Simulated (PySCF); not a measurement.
Compounds:

A. `N#Cc1ccccc1`
B. `FC/C=C\C(Cl)Cl`
C. SMILES C=C(C)C
D. SMILES C#C/C=C\C=C/C#N

Spectrum 1. 1H NMR (300 MHz, computed): δ 5.04 (sept, J = 1.6 Hz, 2H), 1.81 (t, J = 1.6 Hz, 6H). 13C{1H} NMR (computed): δ 150.6 (C), 117.1 (CH2), 27.1 (CH3).

Spectrum 2. 1H NMR (300 MHz, computed): δ 7.80 (m, 1H), 7.47 (m, 1H), 6.13 (m, 1H), 5.41 (d, 1H), 3.55 (d, 1H). 13C{1H} NMR (computed): δ 154.3 (CH), 147.3 (CH), 124.8 (CH), 121.2 (C), 106.4 (CH), 102.7 (CH), 84.3 (C).

Spectrum 3. 1H NMR (300 MHz, computed): δ 8.00 (d, 2H), 7.84 (m, 1H), 7.78 (m, 2H). 13C{1H} NMR (computed): δ 140.0 (CH), 137.7 (CH), 134.5 (CH), 124.5 (C), 117.8 (C).

Spectrum 4. 1H NMR (300 MHz, computed): δ 6.85 (m, 1H), 6.30 (m, 2H), 6.27 (m, 1H), 6.19 (m, 1H). 13C{1H} NMR (computed): δ 153.9 (CH), 132.1 (CH), 83.8 (CH2), 80.9 (CH).

[PySCF 2.14.0 with density-fitted response routines: GIAO PBE0/pcSseg-1 shieldings; geometry from GFN2-xTB; J: B3LYP/pcJ-1 (spin–dipole term left out of most H,H and C,H couplings); one conformer; isolated molecule; rapidly exchanging positions averaged; non-relativistic]

Scale: 1H (σ = 31.72 ppm), 13C (σ = 186.93 ppm) against TMS (reference shieldings calculated alike). Multiplet labels drop J under 1 Hz and among equivalent protons, and merge close values. Unscaled 3J(H,H) run several per cent high. Splittings of carbon signals by F and P are missing where no couplings were computed. Where no couplings were computed, multiplicities follow the n + 1 count of equivalent neighbours, and m marks all less simple cases (inequivalent or close neighbours, rings, F or P nearby). Shifts are as computed. Against solution values, carbons near 30 ppm lie about +3 ppm off and those near 130 ppm about +5 ppm; carbons on Cl a further +6 ppm. Of 1211 compounds with measured shifts, 218 miss one by over three times the rms of a fit or turn the order of signals round; such compounds aren't used in these exercises. Carbons bonded to Cl come out too deshielded.

Which spectrum belongs to which compound?

Answers

1–C, 2–D, 3–A, 4–B.

- Spectrum 1 (C): 3 13C signals; δC 150.6 is a fully substituted alkene carbon; δC 117.1 is a terminal =CH2 carbon.
- Spectrum 2 (D): 7 13C signals; δC 154.3 is an alkene CH; δC 147.3 is an alkene CH.
- Spectrum 3 (A): 5 13C signals; δC 140.0 is an aromatic CH; δC 137.7 is an aromatic CH.
- Spectrum 4 (B): 4 13C signals; δC 153.9 is an alkene CH; δC 132.1 is an alkene CH.

Wall-clock times: B3LYP/pcJ-1 indirect spin-spin coupling (12 atoms), 9.2 s; PBE0/pcSseg-1 NMR shielding (4 runs, 12 to 13 atoms), 4.6 to 28 s each. They ran on one thread of Arm Neoverse V1 (where recorded). This isn't a like-for-like benchmark. Some hosts were shared with other jobs, which can slow a run.
